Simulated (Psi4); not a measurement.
# C2HS (SMILES [CH]=C=S) at UHF/STO-3G

What is the vertical ionisation energy of C2HS at UHF/STO-3G? 

The results are computed with Psi4 1.11.

4 further runs of the same task are left out: 3 that didn't finish, 1 set aside as unsound or not needed.

## 1. Starting point

The species is C2HS (4 atoms), meant as a doublet with charge 0. SMILES: `[CH]=C=S`. The coordinates come from a GFN2-xTB relaxation.

Bond lengths: C1–C2 1.217 Å, C2–S3 1.627 Å, C1–H4 1.049 Å. Angles: C1–C2–S3 179.6°, C2–C1–H4 178.1°.

## 2. The energy at UHF/STO-3G

Input file calc.inp:

```
memory 1.6 GB

molecule molecule1 {
  0 2
  C     -0.332660     0.586060    -0.336580
  C      0.202990    -0.370140     0.193190
  S      0.912210    -1.646090     0.911530
  H     -0.782530     1.430180    -0.768140
  symmetry c1
  no_reorient
  no_com
}

set basis STO-3G
set reference uhf
set puream true
set e_convergence 1e-09
set d_convergence 1e-08
set scf_type pk
set maxiter 200

e_tot, wfn = energy('scf', return_wfn=True)
oeprop(wfn, 'DIPOLE', 'WIBERG_LOWDIN_INDICES', 'QUADRUPOLE', title='SCF')
```

The run is started by

```
$ psi4 calc.inp calc.out -n 1
```

calc.out:

```text
[...]
  Running in c1 symmetry.
[...]
  Nuclear repulsion =   71.335602607953732
[...]
  Multiplicity = 2
[...]
  Nalpha       = 15
  Nbeta        = 14
[...]
    Number of basis functions: 20
[...]
   @UHF iter   1:  -468.40314234114646   -1.61141e+00   9.89365e-03 DIIS/ADIIS
[...]
   @UHF iter 112:  -468.46062890500167   -2.34877e-10   7.32398e-09 DIIS
[...]
   @S^2 Observed:                1.034413108E+00
[...]
    Orbital Energies [Eh]
    ---------------------
    Alpha Occupied:
       1A    -90.771032     2A    -10.995073     3A    -10.983907
       4A     -8.676794     5A     -6.323985     6A     -6.306085
       7A     -6.299054     8A     -0.996288     9A     -0.904985
      10A     -0.659045    11A     -0.484455    12A     -0.430150
      13A     -0.405144    14A     -0.316310    15A     -0.273255
    Alpha Virtual:
      16A      0.412129    17A      0.415725    18A      0.505948
      19A      0.682190    20A      1.407062
    Beta Occupied:
[...]
  @UHF Final Energy:  -468.46062890500167
   => Energetics <=
    Nuclear Repulsion Energy =             71.3356026079537315
    One-Electron Energy =                -790.5495201853671006
    Two-Electron Energy =                 250.7532886724116565
    Total Energy =                       -468.4606289050016699
  UHF NO Occupations:
  HONO-2 :   13  A 1.9471187
  HONO-1 :   14  A 1.9132249
[...]
 Multipole Moments:
 ------------------------------------------------------------------------------------
     Multipole            Electronic (a.u.)      Nuclear  (a.u.)        Total (a.u.)
 ------------------------------------------------------------------------------------
 L = 1.  Multiply by 2.5417464519 to convert [e a0] to [Debye]
 Dipole X            :        -24.6709638           24.6322210           -0.0387428
 Dipole Y            :         44.6964044          -44.6197219            0.0766824
 Dipole Z            :        -24.5157580           24.4832917           -0.0324663
 Magnitude           :                                                    0.0918436
 L = 2.  Multiply by 1.3450342976 to convert [e a0^2] to [Debye ang]
 Quadrupole XX       :        -68.0018422           52.9860038          -15.0158384
 Quadrupole XY       :         95.2637816          -95.5795342           -0.3157526
[...]
```

It took 2.9 s on 1 thread of Intel Xeon Platinum 8259CL at 2.50GHz (Skylake/Cascade Lake), shared host; peak memory 0.18 GiB.

## 3. The singlet cation: energy and gradient at HF/STO-3G

Input file input.in:

```
memory 1600 MB

molecule geom {
  1 1
  C     -0.62863629     1.10749289    -0.63604402
  C      0.38359551    -0.69946323     0.36507619
  S      1.72382707    -3.11065928     1.72254205
  H     -1.47876738     2.70264851    -1.45157423
  units au
  symmetry c1
  no_reorient
  no_com
}

set globals {
  basis STO-3G
  puream true
  e_convergence 1e-09
  d_convergence 1e-08
  scf_type pk
}

energy_value, wavefunction = gradient('hf', return_wfn=True)
oeprop(wavefunction, 'WIBERG_LOWDIN_INDICES', 'DIPOLE', 'MULLIKEN_CHARGES', title='HF')
```

The run is started by

```
$ psi4 -i input.in -o input.out -n 1
```

input.out:

```text
[...]
  Running in c1 symmetry.
[...]
  Nuclear repulsion =   71.335602648871827
[...]
  Multiplicity = 1
[...]
  Nalpha       = 14
  Nbeta        = 14
[...]
    Number of basis functions: 20
[...]
   @RHF iter   1:  -468.13103836130404   -1.33931e+00   1.00107e-02 DIIS/ADIIS
[...]
   @RHF iter  41:  -468.16890804225261   -1.39266e-11   1.01171e-09 DIIS
[...]
    Orbital Energies [Eh]
    ---------------------
    Doubly Occupied:
       1A    -91.259073     2A    -11.392117     3A    -11.348802
       4A     -9.131245     5A     -6.763008     6A     -6.761615
       7A     -6.756511     8A     -1.322506     9A     -1.194713
      10A     -0.958843    11A     -0.812609    12A     -0.732272
      13A     -0.675452    14A     -0.583827
[...]
  @RHF Final Energy:  -468.16890804225261
   => Energetics <=
    Nuclear Repulsion Energy =             71.3356026488718271
    One-Electron Energy =                -779.6238356198784913
    Two-Electron Energy =                 240.1193249287540823
    Total Energy =                       -468.1689080422526104
[...]
  -Total Gradient:
     Atom            X                  Y                   Z
    ------   -----------------  -----------------  -----------------
       1       -0.013096272383     0.022797704962    -0.013352264971
       2       -0.017062387215     0.030963157648    -0.017245398306
       3        0.012469715515    -0.022043761263     0.012918243130
       4        0.017688944094    -0.031717101354     0.017679420153
[...]
 Multipole Moments:
 ------------------------------------------------------------------------------------
     Multipole            Electronic (a.u.)      Nuclear  (a.u.)        Total (a.u.)
 ------------------------------------------------------------------------------------
 L = 1.  Multiply by 2.5417464519 to convert [e a0] to [Debye]
 Dipole X            :        -24.0002755           24.6322211            0.6319456
 Dipole Y            :         43.4879006          -44.6197220           -1.1318215
 Dipole Z            :        -23.8501875           24.4832916            0.6331040
 Magnitude           :                                                    1.4426350
[...]
  Mulliken Charges: (a.u.)
   Center  Symbol    Alpha    Beta     Spin     Total
       1     C     2.92618  2.92618  0.00000  0.14764
       2     C     3.06106  3.06106  0.00000 -0.12212
       3     S     7.62731  7.62731  0.00000  0.74538
       4     H     0.38545  0.38545  0.00000  0.22910
   Total alpha = 14.00000, Total beta = 14.00000, Total charge =  1.00000
  Wiberg Bond Indices using Orthogonal Lowdin Orbitals:
[...]
```

Run time: 2.3 s. Hardware: 1 thread of Intel Xeon Platinum 8259CL at 2.50GHz (Skylake/Cascade Lake), shared host; peak memory 0.18 GiB.

## 4. What came out

At UHF/STO-3G:

| quantity | value |
| --- | --- |
| doublet C2HS: total energy | -468.46063 Eh |
| doublet C2HS: dipole moment | 0.23 D |
| doublet C2HS: HOMO energy (highest over α and β) | -5.98 eV |
| doublet C2HS: LUMO energy (lowest over α and β) | 4.75 eV |
| doublet C2HS: ⟨S²⟩ | 1.034 |
| singlet cation: total energy | -468.16891 Eh |
| singlet cation: HOMO energy | -15.89 eV |
| singlet cation: LUMO energy | -6.99 eV |
| singlet cation: HOMO–LUMO gap | 8.90 eV |
| singlet cation: largest force on an atom | 2.077 eV/Å |
| vertical ionisation energy (to the singlet cation) | 7.938 eV |

Removing an electron at fixed nuclei costs 7.94 eV (183 kcal/mol). Only the singlet of the ionised species was computed; a triplet could lie lower. In a minimal basis such a difference can be off by several eV, whatever the method. ⟨S²⟩ (doublet C2HS) is 1.03 where a pure doublet has 0.75: the reference is spin-contaminated.
